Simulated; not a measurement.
**CO, singlet along the distance O1-C2**

Starting geometry (PBE0/def2-TZVP stationary point for this spin):

```xyz
2

O     0.0000    0.0000    0.0000
C     0.0000    0.0000    1.1234
```

From there C2 moves along the line of the two atoms named below, all else staying in place; atoms are numbered as listed. Energies are in eV, counted from the starting geometry at the same level.

Basis 6-31G. Only valence electrons are correlated (noble-gas cores frozen). R marks a restricted (for open shells ROHF) determinant, U an unrestricted one.

Unrestricted rows (U) aren't spin-pure: their determinants' ⟨S²⟩ exceeds S(S+1) by up to 2.01, so they mix in states of higher spin. HF rows are the lowest solutions found. Coupled cluster chose its determinant by trial CCSD, here up to 0.06 eV above the lowest Hartree–Fock solution of its kind, and MP2 stands on that determinant too. A value is left out where its run failed or describes another state than the reference as far as symmetry and spin tell, or, spin-broken singlets apart, can't be checked.

Full CI is exact within this basis and frozen core; it isn't the basis-set limit. The frozen core follows each run's orbitals, which can shift R against U totals by a few meV.

| distance O1-C2 (Å) | full CI | unpaired electrons (full CI) | error UHF | error UMP2 | error UCCSD(T) | error UCCSDT | error CISDTQ | error UCCSDT(Q) |
| --- | --- | --- | --- | --- | --- | --- | --- | --- |
| 0.890 | 7.961 | 0.03 | -1.039 | 0.087 | -0.014 | -0.010 | -0.023 | 0.001 |
| 1.019 | 1.536 | 0.05 | -0.470 | 0.045 | -0.007 | -0.005 | -0.013 | 0.000 |
| 1.123 | 0.000 | 0.07 | 0.000 | 0.000 | 0.000 | 0.000 | 0.000 | 0.000 |
| 1.230 | 0.018 | 0.10 | 0.501 | -0.053 | 0.008 | 0.006 | 0.019 | -0.001 |
| 1.356 | 0.956 | 0.16 | 1.114 | – | – | – | 0.051 | – |
| 1.561 | 3.027 | 0.32 | 1.089 | 2.312 | 0.202* | 0.017 | 0.129 | -0.175 |
| 1.808 | 5.229 | 0.71 | 0.168 | 2.650 | 0.170* | 0.064 | 0.210 | -0.328 |
| 2.087 | 6.969 | 1.56 | -1.335 | 2.012 | 0.374* | 0.092* | 0.242 | -0.300* |
| 2.505 | 8.298 | 3.33 | -2.682 | 0.986 | 0.315 | 0.056* | 0.236 | -0.196* |
| 3.069 | 8.804 | 4.52 | -3.168 | 0.513 | 0.041 | 0.017 | 0.126 | 0.019 |
| 3.833 | 8.921 | 4.51 | -3.251 | 0.444 | -0.021 | -0.016 | 0.079 | 0.004 |

An asterisk marks runs whose energy the program itself flagged as in doubt.

Unpaired electrons are Σ n²(2−n)² over natural occupations. Errors are those of relative energies. In total energy the starting point itself misses full CI by: UHF 5.865, UMP2 0.177, UCCSD(T) 0.033, UCCSDT 0.021, CISDTQ 0.036, UCCSDT(Q) -0.001 eV.

Spread of the error over the points with a reference, to 3.833 Å (largest less smallest): UCCSDT 0.109 (10 of 11 points), CISDTQ 0.265, UCCSDT(Q) 0.347 (10 of 11 points), UCCSD(T) 0.395 (10 of 11 points), UMP2 2.704 (10 of 11 points), UHF 4.365 eV.

Going outwards, the relative energy of UHF first misses by more than 0.043 eV (1 kcal/mol) at 1.230 Å.

Going outwards, the relative energy of UMP2 first misses by more than 0.043 eV (1 kcal/mol) at 1.230 Å.

UCCSD(T) is close again at 3.833 Å (-0.021 eV) but misses by 0.374 eV at 2.087 Å, where its determinant is a mixture of spins (⟨S²⟩ 1.77). UCCSDT is close again at 3.833 Å (-0.016 eV) but misses by 0.092 eV at 2.087 Å, where its determinant is a mixture of spins (⟨S²⟩ 1.77). UCCSDT(Q) is close again at 3.833 Å (0.004 eV) but misses by -0.328 eV at 1.808 Å, where its determinant is a mixture of spins (⟨S²⟩ 1.37).

Run times: 267 of the runs behind this (inputs of 2 atoms) took 0.06 s to 2.3 min of wall time each (median 1.1 s), on one thread of Arm Neoverse V2. For example: PBE0/6-31G (18 runs), 0.18 to 2.2 s each; PBE/6-31G (11 runs), 0.15 to 6.5 s each; CCSD(T)/6-31G (18 runs), 0.12 to 7.5 s each; CCSDT(Q)/6-31G (18 runs), 0.39 to 13 s each; CCSDTQ/6-31G (15 runs), 2.9 s to 2.3 min each. Launch command: `dft run in.yaml --threads 1 --pin off --events-out ev --progress --plain --max-ram 2393MiB`. The times give a sense of scale, and aren't a controlled comparison. The hosts were shared, and the program was a development build.
